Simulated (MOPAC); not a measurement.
# CH6SSi (SMILES C[SiH2]S): a chain of runs, part 4 of 4

MOPAC 23.2.5.

### 6 The doublet anion: a single-point energy at PM6-D3H4 (run 5)

Contents of run.mop:

```
PM6-D3H4 1SCF DOUBLET RHF DISP OPEN(1,1) CHARGE=-1 AUX(PRECISION=6) T=10M THREADS=1
energy of CH6SSi

C     -0.708244 1     0.804631 1    -0.810919 1
Si     0.473050 1    -0.380625 1    -0.032790 1
S     -0.032962 1    -0.555267 1     2.063602 1
H     -1.765215 1     0.451690 1    -0.707839 1
H     -0.459536 1     0.885624 1    -1.901920 1
H     -0.626379 1     1.820097 1    -0.347277 1
H      1.860566 1     0.097509 1    -0.153911 1
H      0.386266 1    -1.708499 1    -0.663575 1
H      0.918521 1    -1.431284 1     2.472546 1
```

On the command line:

```console
$ mopac run.mop
```

run.out, cut to the lines that bear on the results:

```text
MOPAC v23.2.5
PM6-D3H4 CALCULATION RESULTS
[...]
           Empirical Formula: C H6 Si S  =     9 atoms
      MOLECULAR POINT GROUP   :   Cs
[...]
     SCF FIELD WAS ACHIEVED
[...]
                              SUM =        -29.47628 KCAL/MOL = FINAL HEAT OF FORMATION
          TOTAL ENERGY            =       -452.86083 EV
          ELECTRONIC ENERGY       =      -1304.55228 EV
          CORE-CORE REPULSION     =        851.69144 EV
          COSMO AREA              =        117.99 SQUARE ANGSTROMS
          COSMO VOLUME            =        108.33 CUBIC ANGSTROMS
          IONIZATION POTENTIAL    =          0.667139 EV          STATE:   1 DOUBLET A'
          HOMO (SOMO) LUMO (EV)   =       -4.122 (  2.231)  5.262
          NO. OF FILLED LEVELS    =         10
          AND NO. OF OPEN LEVELS  =          1
          MOLECULAR WEIGHT        =         78.2039         POINT GROUP:  Cs
[...]
 DIPOLE           X         Y         Z       TOTAL
 POINT-CHG.     1.137    -0.576    -1.186     1.741
 HYBRID        -1.768     1.436     0.019     2.278
 SUM           -0.631     0.860    -1.167     1.581
[...]
 * JOB ENDED NORMALLY *
[...]
```

Wall time 0.04 s (1 thread of Intel Xeon 6975P-C (Granite Rapids), shared host).

### 7 The doublet anion: a structure relaxation at PM6-D3H4 (run 6)

Contents of input.mop:

```
DOUBLET CHARGE=-1 CYCLES=200 OPEN(1,1) GNORM=0.5 RHF PM6-D3H4 THREADS=1 AUX(PRECISION=6)
CH6SSi

C     -0.708244 1     0.804631 1    -0.810919 1
Si     0.473050 1    -0.380625 1    -0.032790 1
S     -0.032962 1    -0.555267 1     2.063602 1
H     -1.765215 1     0.451690 1    -0.707839 1
H     -0.459536 1     0.885624 1    -1.901920 1
H     -0.626379 1     1.820097 1    -0.347277 1
H      1.860566 1     0.097509 1    -0.153911 1
H      0.386266 1    -1.708499 1    -0.663575 1
H      0.918521 1    -1.431284 1     2.472546 1
```

On the command line:

```console
$ mopac input.mop
```

input.out, cut to the lines that bear on the results:

```text
MOPAC v23.2.5
PM6-D3H4 CALCULATION RESULTS
[...]
 *  GNORM      - EXIT WHEN GRADIENT NORM DROPS BELOW 0.500
[...]
           Empirical Formula: C H6 Si S  =     9 atoms
      MOLECULAR POINT GROUP   :   Cs
[...]
 CYCLE:     1 TIME:   0.023 TIME LEFT:  2.00D  GRAD.:    55.165 HEAT: -29.47628
[...]
 CYCLE:    24 TIME:   0.012 TIME LEFT:  2.00D  GRAD.:     0.429 HEAT: -35.84784
[...]
     SCF FIELD WAS ACHIEVED
[...]
          FINAL HEAT OF FORMATION =        -35.84785 KCAL/MOL =    -149.98742 KJ/MOL
          COSMO AREA              =        119.09 SQUARE ANGSTROMS
          COSMO VOLUME            =        110.12 CUBIC ANGSTROMS
          GRADIENT NORM           =          0.42920          =       0.14307 PER ATOM
          IONIZATION POTENTIAL    =          1.300012 EV          STATE:   1 DOUBLET A'
          HOMO (SOMO) LUMO (EV)   =       -4.250 (  1.680)  5.287
          NO. OF FILLED LEVELS    =         10
          AND NO. OF OPEN LEVELS  =          1
          MOLECULAR WEIGHT        =         78.2039         POINT GROUP:  Cs
[...]
 * JOB ENDED NORMALLY *
[...]
```

Wall time 0.4 s (1 thread of Intel Xeon 6975P-C (Granite Rapids), shared host).

Steps, from the record of the run:

| step | energy from the first frame kept (eV) | largest force (eV/Å) |
| --- | --- | --- |
| 0 | 0.0000 | 1.5144 |
| 1 | -0.0310 | 2.5724 |
| 2 | -0.0368 | 2.7687 |
| 3 | -0.1844 | 0.6505 |
| 4 | -0.2031 | 0.6769 |
| 5 | -0.2245 | 0.2647 |
| 6 | -0.2332 | 0.3221 |
| 7 | -0.2441 | 0.2354 |
| 8 | -0.2518 | 0.1294 |
| 9 | -0.2579 | 0.1713 |
| 10 | -0.2630 | 0.1364 |
| 11 | -0.2662 | 0.1446 |
| 12 | -0.2683 | 0.1416 |
| 13 | -0.2703 | 0.1303 |
| 14 | -0.2725 | 0.0983 |
| 15 | -0.2741 | 0.0831 |
| 16 | -0.2750 | 0.0654 |
| 17 | -0.2754 | 0.0468 |
| 18 | -0.2758 | 0.0324 |
| 19 | -0.2761 | 0.0207 |
| 20 | -0.2762 | 0.0188 |
| 21 | -0.2762 | 0.0174 |
| 22 | -0.2763 | 0.0128 |
| 23 | -0.2763 | 0.0099 |

After the run. Bond lengths: C1–Si2 1.916 Å, Si2–S3 2.217 Å, C1–H4 1.110 Å, C1–H5 1.107 Å, C1–H6 1.111 Å, Si2–H7 1.499 Å, Si2–H8 1.499 Å, S3–H9 1.353 Å. Some angles: C1–Si2–S3 97.2°, C1–Si2–H7 103.1°, C1–Si2–H8 103.2°, S3–Si2–H7 123.0°, S3–Si2–H8 122.9°, Si2–C1–H4 109.1°, Si2–C1–H5 109.3°, Si2–C1–H6 108.9°, Si2–S3–H9 98.0°, H7–Si2–H8 103.4°.

### 8 Results

What follows sums up all 4 parts.

```
                                                                    quantity           value
                                              run 1, PM6-D3H4: dipole moment          1.98 D
                                                run 1, PM6-D3H4: HOMO energy        -9.15 eV
                                                run 1, PM6-D3H4: LUMO energy        -0.07 eV
                                              run 1, PM6-D3H4: HOMO–LUMO gap         9.07 eV
                                          run 1, PM6-D3H4: heat of formation  -20.8 kcal/mol
                                 run 2, PM6-D3H4: lowest harmonic wavenumber        101 cm⁻¹
                                run 2, PM6-D3H4: highest harmonic wavenumber       2821 cm⁻¹
                                          run 2, PM6-D3H4: zero-point energy    152.1 kJ/mol
                                               run 3, PM6-D3H4: total energy    -16.62853 Eh
                                          run 3, PM6-D3H4: dispersion energy    -2.53 kJ/mol
                                    run 4, INDO/S(8 orbitals): dipole moment          2.92 D
                                      run 4, INDO/S(8 orbitals): HOMO energy       -10.20 eV
                                      run 4, INDO/S(8 orbitals): LUMO energy         0.71 eV
                                    run 4, INDO/S(8 orbitals): HOMO–LUMO gap        10.90 eV
run 4, INDO/S(8 orbitals): lowest excitation energy within this active space         5.77 eV
                                          doublet anion, run 5: total energy    -16.64233 Eh
                                     doublet anion, run 5: dispersion energy    -2.53 kJ/mol
                                     doublet anion, run 5: heat of formation  -29.5 kcal/mol
                                     doublet anion, run 6: heat of formation  -35.8 kcal/mol
                           vertical electron affinity (to the doublet anion)        0.375 eV
      adiabatic electron affinity (to the doublet anion, no zero-point term)        0.652 eV
```

What this shows: At fixed nuclei the extra electron is bound by 0.38 eV (36.2 kJ/mol). A minimal valence basis can't be trusted even for the sign of an electron affinity. The adiabatic electron affinity (to the doublet anion, no zero-point term) is 0.65 eV (62.9 kJ/mol). The optimisation (run 1, PM6-D3H4) took 19 steps and changed the energy by -0.106 eV. All 21 modes (run 2, PM6-D3H4) are real, so the shape is a minimum at this level. The brightest of the 7 transitions from the ground state lies at 8.70 eV (142 nm, f = 0.099); the lowest, at 5.77 eV, has f = 0.009.
